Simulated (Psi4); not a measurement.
# H2O2 (hydrogen peroxide) at r2SCAN/def2-TZVPP

Aim: the energy change on altering one bond length of H2O2 (hydrogen peroxide) at r2SCAN/def2-TZVPP, from 2 runs. 

The calculation is run with Psi4 1.11.

**1. Starting point**

The species is H2O2 (4 atoms), meant as a singlet with charge 0. As SMILES, `OO`. The coordinates come from a PBE0-D4/def2-TZVP relaxation.

Bond lengths: O1–O2 1.426 Å, O1–H3 0.965 Å, O2–H4 0.965 Å. Angles: O1–O2–H4 101.1°, O2–O1–H3 101.1°.

**2. Energy and gradient at r2SCAN/def2-TZVPP**

calc.inp

```
memory 1.6 GB

molecule system {
  0 1
  O
  O 1 1.425554
  H 1 0.964977 2 101.08665
  H 2 0.964981 1 101.08205 3 113.39133
  units angstrom
  symmetry c1
}

set puream true
set e_convergence 1e-09
set d_convergence 1e-08
set scf_type pk
set dft_radial_points 99
set dft_spherical_points 590

energy_value, wavefunction = gradient('r2scan/def2-TZVPP', return_wfn=True)
```

Command:

```sh
psi4 -n 1 calc.inp calc.out
```

calc.out:

```text
[...]
  Running in c1 symmetry.
[...]
  Nuclear repulsion =   37.283116946774129
[...]
  Multiplicity = 1
[...]
  Nalpha       = 9
  Nbeta        = 9
[...]
    Number of basis functions: 90
[...]
   @RKS iter   1:  -151.42980566611078   -2.93092e-01   6.29084e-03 DIIS/ADIIS
[...]
   @RKS iter  10:  -151.54294826779321   -7.30438e-12   6.67374e-09 DIIS
[...]
    Orbital Energies [Eh]
    ---------------------
    Doubly Occupied:
       1A    -19.009520     2A    -19.009507     3A     -1.093248
       4A     -0.862954     5A     -0.511537     6A     -0.460286
       7A     -0.393232     8A     -0.284039     9A     -0.243113
[...]
  @RKS Final Energy:  -151.54294826779321
   => Energetics <=
    Nuclear Repulsion Energy =             37.2831169467741290
    One-Electron Energy =                -282.3842096828993817
    Two-Electron Energy =                 111.3553015506269617
    DFT Exchange-Correlation Energy =     -17.7971570822949090
    Empirical Dispersion Energy =           0.0000000000000000
    VV10 Nonlocal Energy =                  0.0000000000000000
    Total Energy =                       -151.5429482677932072
[...]
 Multipole Moments:
 ------------------------------------------------------------------------------------
     Multipole            Electronic (a.u.)      Nuclear  (a.u.)        Total (a.u.)
 ------------------------------------------------------------------------------------
 L = 1.  Multiply by 2.5417464519 to convert [e a0] to [Debye]
 Dipole X            :          0.1794770           -0.7662648           -0.5867878
 Dipole Y            :         -0.1179017            0.5034083            0.3855066
 Dipole Z            :          0.0000341           -0.0000663           -0.0000322
 Magnitude           :                                                    0.7020935
[...]
  -Total Gradient:
     Atom            X                  Y                   Z
    ------   -----------------  -----------------  -----------------
       1        0.000108456599     0.001232795055     0.015384540705
       2       -0.001076996566    -0.000590353104    -0.015376301858
       3        0.000123809003    -0.000942908842    -0.000211602107
       4        0.000908941956     0.000258278341     0.000203380461
[...]
```

Wall time 26 s (1 thread of AMD EPYC 7B13 (Zen 3), shared host); peak memory 0.78 GiB.

**3. The distorted shape: the energy at r2SCAN/def2-TZVPP**

h2o2.py

```python
import psi4

psi4.set_memory('1600 MB')
psi4.set_num_threads(1)
psi4.core.set_output_file('h2o2.out', False)

m = psi4.geometry("""
O
O 1 1.425554
H 1 1.737 2 101.08667
H 2 0.964981 1 101.08205 3 113.39132
symmetry c1
no_reorient
no_com
""")

psi4.set_options({
    'basis': 'def2-TZVPP',
    'puream': True,
    'e_convergence': 1e-09,
    'd_convergence': 1e-08,
    'scf_type': 'pk',
    'dft_radial_points': 99,
    'dft_spherical_points': 590,
})

e, wfn = psi4.energy("r2scan", molecule=m, return_wfn=True)
psi4.oeprop(wfn, "MULLIKEN_CHARGES", "DIPOLE", "LOWDIN_CHARGES", title="R2SCAN")
print('E =', round(e, 9))
```

Command:

```sh
python h2o2.py
```

h2o2.out:

```text
[...]
  Running in c1 symmetry.
[...]
  Nuclear repulsion =   34.752692189032253
[...]
  Multiplicity = 1
[...]
  Nalpha       = 9
  Nbeta        = 9
[...]
    Number of basis functions: 90
[...]
   @RKS iter   1:  -151.20027287875959   -2.88002e-01   7.27976e-03 DIIS/ADIIS
[...]
   @RKS iter  11:  -151.41746394887099   -4.68674e-11   9.72378e-09 DIIS
[...]
    Orbital Energies [Eh]
    ---------------------
    Doubly Occupied:
       1A    -19.043564     2A    -19.030380     3A     -1.082975
       4A     -0.821284     5A     -0.491990     6A     -0.422023
       7A     -0.391864     8A     -0.274446     9A     -0.242857
[...]
  @RKS Final Energy:  -151.41746394887099
   => Energetics <=
    Nuclear Repulsion Energy =             34.7526921890322527
    One-Electron Energy =                -277.3384587404274839
    Two-Electron Energy =                 108.7522822774265165
    DFT Exchange-Correlation Energy =     -17.5839796749022668
    Empirical Dispersion Energy =           0.0000000000000000
    VV10 Nonlocal Energy =                  0.0000000000000000
    Total Energy =                       -151.4174639488709886
[...]
 Multipole Moments:
 ------------------------------------------------------------------------------------
     Multipole            Electronic (a.u.)      Nuclear  (a.u.)        Total (a.u.)
 ------------------------------------------------------------------------------------
 L = 1.  Multiply by 2.5417464519 to convert [e a0] to [Debye]
 Dipole X            :          0.1761844           -0.7662649           -0.5900805
 Dipole Y            :         -0.9191472            1.1713346            0.2521873
 Dipole Z            :          0.3465256           -0.1309472            0.2155784
 Magnitude           :                                                    0.6769546
[...]
  Mulliken Charges: (a.u.)
   Center  Symbol    Alpha    Beta     Spin     Total
       1     O     4.11601  4.11601  0.00000 -0.23202
       2     O     4.07819  4.07819  0.00000 -0.15638
       3     H     0.42254  0.42254  0.00000  0.15491
       4     H     0.38326  0.38326  0.00000  0.23348
   Total alpha =  9.00000, Total beta =  9.00000, Total charge = -0.00000
  Lowdin Charges: (a.u.)
   Center  Symbol    Alpha    Beta     Spin     Total
       1     O     4.07657  4.07657  0.00000 -0.15315
       2     O     3.91817  3.91817  0.00000  0.16366
[...]
```

The script printed:

```text
E = -151.417463949
```

It took 23 s on 1 thread of AMD EPYC 7B13 (Zen 3), shared host; peak memory 0.98 GiB.

**4. Results**

Level: r2SCAN/def2-TZVPP.

```
                                                         quantity          value
                                        first shape: total energy  -151.54295 Eh
                                       first shape: dipole moment         1.78 D
                                         first shape: HOMO energy       -6.62 eV
                                         first shape: LUMO energy       -0.23 eV
                                       first shape: HOMO–LUMO gap        6.39 eV
                            first shape: largest force on an atom     0.794 eV/Å
                                    distorted shape: total energy  -151.41746 Eh
                                   distorted shape: dipole moment         1.72 D
                                     distorted shape: HOMO energy       -6.61 eV
                                     distorted shape: LUMO energy       -4.39 eV
                                   distorted shape: HOMO–LUMO gap        2.22 eV
energy change with the O1–H3 bond stretched from 0.965 to 1.737 Å       3.415 eV
```

One bond (distorted shape) is far stretched, which a spin-restricted single reference describes badly; a broken-symmetry solution may lie lower. With the O1–H3 bond stretched from 0.965 to 1.737 Å the energy rises by 3.41 eV (329 kJ/mol). The first shape isn't relaxed at this level, so the change isn't measured from a minimum. A restricted reference can't describe the breaking bond well at this length. The largest force (first shape) is 0.79 eV/Å: the shape isn't a stationary point for this species at this level. Mulliken charges (distorted shape) run from -0.23 on O1 to +0.23 on H4; they depend strongly on the basis.
